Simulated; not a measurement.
Input file for the program: R-SVWN5/def2-TZVPPD on SiH4 (SMILES [SiH4]). Files ending in .json are basis or fitting sets from the Basis Set Exchange.

Input:
```yaml
crystal:
  periodic: [false, false, false]
  atoms:
    - {symbol: Si, position_ang: [-0.04871817, 0.11757616, 3.67885800]}
    - {symbol: H, position_ang: [0.65738185, 1.29737057, 3.13200254]}
    - {symbol: H, position_ang: [-0.08581372, 0.20769549, 5.15641374]}
    - {symbol: H, position_ang: [0.66490694, -1.11557693, 3.27938529]}
    - {symbol: H, position_ang: [-1.43182642, 0.08126914, 3.15402732]}
basis:
  gaussian:
    orbitals: def2-TZVPPD.json
hamiltonian:
  xc: {name: SVWN5}
scf: {lower_state_search: off}
```

Program output:

```
Functional definition: SVWN5
[...]
these checks for a lower state are left out or cut short: stability, starts, cluster_reference, orbital_swaps, neighbouring_geometries, increment
integrals: 0.02 GiB planned
541 factors; their error is unknown
mean field: 0.26 GiB planned
mean field evaluation 1: about -7908.6639 eV, gradient 1.6e1 eV
mean field evaluation 2: about -7909.3009 eV, gradient 1.0e1 eV
mean field evaluation 4: about -7909.6810 eV, gradient 1.7e-1 eV
mean field evaluation 8: about -7909.6675 eV, gradient 2.5e-1 eV
mean field -7909.66752554 eV, -290.6749201982 hartree, gradient 3.5e-6 eV, S^2 0.000000; 0 other end points of the search recorded, 0 dependent functions left out
reference -7909.66755793 eV, -290.6749213888 hartree; 9, 9 occupied and 107, 107 virtual orbitals, 541 factors
Total energy: -7909.66755793 eV, -290.6749213888 hartree
Checks for a lower state left out: stability, starts, cluster_reference, orbital_swaps, neighbouring_geometries, increment
```

The run converged.

Cost: roughly 0.9 core-seconds.
